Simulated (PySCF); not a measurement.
# [PH2]− (phosphanide) at 6 levels

Wanted: a comparison of 6 runs (M06-2X/SBKJC, PBE/SBKJC, UPBE0/SBKJC, wB97X-V/SBKJC, BCCD(T)/SBKJC, UCCSD(T)/SBKJC) of [PH2]− (phosphanide). The job is set up through a Python script.

The results are computed with PySCF 2.14.0.

## (1) Starting point

The species is [PH2]− (3 atoms), meant as a singlet with charge -1. As SMILES, `[PH2-]`. One bond was lengthened or shortened from a relaxed shape.

Bond lengths: P1–H2 1.614 Å, P1–H3 1.345 Å. Angles: H2–P1–H3 91.0°.

## (2) The energy at M06-2X/SBKJC (core potential) (run 1)

Contents of input.py:

```python
from pyscf import gto, dft

mol = gto.Mole()
mol.atom = '''
P    0.577587  -0.550345   0.261034
H    0.105590   0.990220   0.165130
H   -0.525833  -0.953415  -0.394196
'''
mol.basis = 'sbkjc'
mol.max_memory = 1860
mol.verbose = 3
mol.charge = -1
mol.ecp = {'P': 'sbkjc'}
mol.build()

ks = dft.RKS(mol, xc='m06-2x')
ks.grids.level = 5
ks.conv_tol = 1e-10
ks.kernel()
if not ks.converged:
    ks = ks.newton().run(ks.mo_coeff, ks.mo_occ)

etot = ks.e_tot
print('Final energy', etot)
```

On the command line:

```bash
OMP_NUM_THREADS=1 python input.py
```

Standard output:

```text
converged SCF energy = -7.62382223547145
Final energy -7.62382223547145
```

It took 1.5 s on 1 thread of Arm Neoverse V1, shared host; peak memory 0.16 GiB.

## (3) A single-point energy at PBE/SBKJC (core potential) (run 2)

Contents of geometry.xyz:

```xyz
3

P      0.577587    -0.550345     0.261034
H      0.105590     0.990220     0.165130
H     -0.525833    -0.953415    -0.394196
```

Contents of input.py:

```python
from pyscf import gto, dft

mol = gto.M(
    atom='geometry.xyz',
    verbose=3,
    max_memory=1860,
    ecp={'P': 'sbkjc'},
    charge=-1,
    spin=0,
    basis='sbkjc',
)

mf = dft.RKS(mol, xc='pbe')
mf.conv_tol = 1e-10
mf.grids.level = 5
mf.kernel()
if not mf.converged:
    mf = mf.newton().run(mf.mo_coeff, mf.mo_occ)

etot = mf.e_tot
print(f'total energy: {etot:.8f} hartree')
```

On the command line:

```bash
OMP_NUM_THREADS=1 python input.py
```

Standard output:

```text
converged SCF energy = -7.6613615433403
total energy: -7.66136154 hartree
```

Run time: 1.3 s. Hardware: 1 thread of Arm Neoverse V1, shared host; peak memory 0.15 GiB.

Runs 3 to 5 aren't shown in full; the table further down has their settings and results.

## (4) The energy at UCCSD(T)/SBKJC (core potential) (run 6)

Contents of calc.py:

```python
from pyscf import gto, scf, cc

molecule = gto.M(
    atom='''
P      1.091481    -1.040001     0.493283
H      0.199536     1.871245     0.312050
H     -0.993680    -1.801693    -0.744922
''',
    charge=-1,
    basis='sbkjc',
    max_memory=1860,
    verbose=3,
    ecp={'P': 'sbkjc'},
    unit='bohr',
)

mf = scf.UHF(molecule)
mf.conv_tol = 1e-10
mf.kernel()
if not mf.converged:
    mf = mf.newton().run(mf.mo_coeff, mf.mo_occ)
for _ in range(3):
    mo, _, stable, _ = mf.stability(return_status=True)
    if stable:
        break
    mf.kernel(mf.make_rdm1(mo, mf.mo_occ))

mycc = cc.CCSD(mf)
mycc.kernel()
e_t = mycc.ccsd_t()
etot = mycc.e_tot + e_t
print('E = %.10f Eh' % etot)
```

On the command line:

```bash
OMP_NUM_THREADS=1 python calc.py
```

Standard output:

```text
converged SCF energy = -7.43042385917836  <S^2> = 3.9115378e-12  2S+1 = 1
<class 'pyscf.scf.uhf.UHF'> wavefunction is stable in the internal stability analysis
E(UCCSD) = -7.498529088607985  E_corr = -0.06810522942962162
UCCSD(T) correction = -0.000635958423595248
E = -7.4991650470 Eh
```

It took 0.97 s on 1 thread of Arm Neoverse V1, shared host; peak memory 0.12 GiB.

## (5) The series

| run | level | follow instability | nlc grid | energy (Eh) | HOMO energy (eV) | LUMO energy (eV) | HOMO–LUMO gap (eV) | wall time |
| --- | --- | --- | --- | --- | --- | --- | --- | --- |
| 1 | M06-2X/SBKJC (core potential) | – | – | -7.623822 | 0.53 | 8.09 | 7.56 | 1.5 s |
| 2 | PBE/SBKJC (core potential) | – | – | -7.661362 | 2.46 | 6.47 | 4.01 | 1.3 s |
| 3 | UPBE0/SBKJC (core potential) | yes | – | -7.661835 | 1.41 | 7.32 | 5.91 | 3.3 s |
| 4 | wB97X-V/SBKJC (core potential) | – | 1 | -7.650870 | -0.76 | 9.46 | 10.22 | 6 s |
| 5 | BCCD(T)/SBKJC (core potential) | – | – | -7.499158 | – | – | – | 1.1 s |
| 6 | UCCSD(T)/SBKJC (core potential) | yes | – | -7.499165 | -0.87 | 10.44 | 11.31 | 0.97 s |

## (6) Outcome

| quantity | value |
| --- | --- |
| run 6: total energy | -7.49917 Eh |
| run 6: HOMO energy (Hartree–Fock orbitals) | -0.87 eV |
| run 6: LUMO energy (Hartree–Fock orbitals) | 10.44 eV |
| run 6: HOMO–LUMO gap (to an unbound level, set by the basis) | 11.31 eV |
| run 6: correlation energy | -68.7 mEh |
| run 6: (T) correction | -0.64 mEh |
| run 6: T1 diagnostic | 0.008 |

Over runs 1, 2, 3, 4 the HOMO–LUMO gap runs from 4.01 eV (PBE/SBKJC) to 10.22 eV (wB97X-V/SBKJC). The empty levels of an anion lie above zero and hang on the basis. Totals of different functionals can't be ranked against each other. In runs 1, 2, 3 the HOMO lies above zero, so the outermost electron may be held by the basis alone. All runs together took 14 s, the longest 6 s.
